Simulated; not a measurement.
Input file:

```yaml
crystal:
  periodic: [false, false, false]
  atoms:
    - {symbol: Al, position_ang: [0.000000, 0.029404, 0.542175]}
    - {symbol: C, position_ang: [0.000000, -0.109045, -1.067355]}
    - {symbol: H, position_ang: [0.000000, 0.512266, -1.794783]}
basis:
  gaussian: {orbitals: 6-31G}
magnetization: {spin_polarized: true, initial_magnetization: 0}
hamiltonian: {xc: hf}
output: {orbitals: {seedname: orbitals}}
```

```sh
$ dft run in.yaml --threads 1 --pin off --events-out ev --progress --plain --max-ram 2393MiB
```

Q: Roughly how long does this take on 1 thread of Arm Neoverse V1, shared host, and how much host memory?

A: 0.69 s wall and 0.14 GiB.

```
299 factors; integrals over basis functions are off by at most 2.5e-4 eV
mean field evaluation 1: about -7614.9024 eV, gradient 2.7e1 eV
mean field evaluation 2: about -7614.9062 eV, gradient 2.7e1 eV
mean field evaluation 4: about -7620.8123 eV, gradient 3.1e0 eV
mean field evaluation 8: about -7621.3737 eV, gradient 6.3e-2 eV
mean field evaluation 16: about -7621.5393 eV, gradient 1.1e0 eV
mean field evaluation 32: about -7622.7103 eV, gradient 3.5e-1 eV
mean field evaluation 64: about -7622.5100 eV, gradient 7.6e-2 eV
mean field evaluation 96: about -7622.2821 eV, gradient 8.7e-1 eV
mean field evaluation 128: about -7622.0401 eV, gradient 1.3e0 eV
mean field evaluation 160: about -7622.4531 eV, gradient 1.8e0 eV
mean field evaluation 192: about -7620.5957 eV, gradient 2.0e0 eV
mean field evaluation 224: about -7622.5573 eV, gradient 4.6e-1 eV
mean field evaluation 256: about -7622.1861 eV, gradient 1.2e0 eV
mean field evaluation 288: about -7617.1410 eV, gradient 7.3e0 eV
mean field evaluation 320: about -7618.9064 eV, gradient 6.1e0 eV
mean field evaluation 352: about -7616.3350 eV, gradient 2.7e0 eV
mean field evaluation 384: about -7622.1296 eV, gradient 4.6e0 eV
mean field -7622.71893801 eV, -280.1297541075 hartree, gradient 2.2e-6 eV, S^2 1.408690; 12 other end points of the search recorded, 0 dependent functions left out
reference -7622.71893801 eV, -280.1297541075 hartree; 10, 10 occupied and 14, 14 virtual orbitals, 299 factors
Total energy: -7622.71893801 eV, -280.1297541075 hartree
```
